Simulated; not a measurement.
Pulling on the Al1–H2 bond in AlH3 (SMILES [AlH3]) (multiplicity 1 held, fragments rigid). Energies count from the point at 1.580 Å.
Geometry at that point (charge 0, multiplicity 1):
```csv
atom,x (Å),y (Å),z (Å)
Al,0.0000,0.0000,0.0000
H,1.5733,-0.1462,-0.0016
H,-0.9132,-1.2895,0.0010
H,-0.6601,1.4356,0.0006
```

Restricted levels (R-, RO-) in cc, def2 and unpolarised 6-31G sets keep to the state of the molecule at rest. U- levels take the lowest unrestricted solution at each point, which mixes spins at long bonds. Active spaces are followed from a long bond inwards. Full CI gives the lowest state of the spin. Curves can end on different states.

Frozen-core correlation.

Programs: an electronic-structure code with Gaussian orbitals.

| level | energy at R = 5.056 Å (kJ/mol) |
|---|---|
| R-HF/cc-pV(D+d)Z | 657.7 |
| U-HF/cc-pV(D+d)Z | 284.1 |
| U-SCS-MP2/cc-pV(D+d)Z | 350.4 |
| R-CCSD/cc-pV(D+d)Z | 377.3 |
| R-CCSD(T)/cc-pV(D+d)Z | 328.0 |
| CASSCF(2,2)/cc-pV(D+d)Z | [?] |
| FIC-MRCISD on CASSCF(2,2)/cc-pV(D+d)Z | 351.0 |
| FIC-MRCISD+Q on CASSCF(2,2)/cc-pV(D+d)Z | 352.4 |
| FCI/cc-pV(D+d)Z | 352.2 |

At this length restricted coupled cluster has broken down: R-CCSD ends too high and R-CCSD(T) too low against full CI, which is a failure of the method on a closed-shell reference and not the bond's true energy.

### Question
Some entries are withheld; supply them.

### Answer

- CASSCF(2,2)/cc-pV(D+d)Z, energy at R = 5.056 Å (kJ/mol): 321.1

Doubts at one or more of the structures used: a restricted determinant that unrestricted orbitals would lower (R-HF/cc-pV(D+d)Z, R-CCSD/cc-pV(D+d)Z, R-CCSD(T)/cc-pV(D+d)Z); a spin-contaminated determinant (U-HF/cc-pV(D+d)Z, U-SCS-MP2/cc-pV(D+d)Z); other coupled-cluster roots lie near (R-CCSD/cc-pV(D+d)Z, R-CCSD(T)/cc-pV(D+d)Z); T1 above 0.05 (R-CCSD/cc-pV(D+d)Z, R-CCSD(T)/cc-pV(D+d)Z).
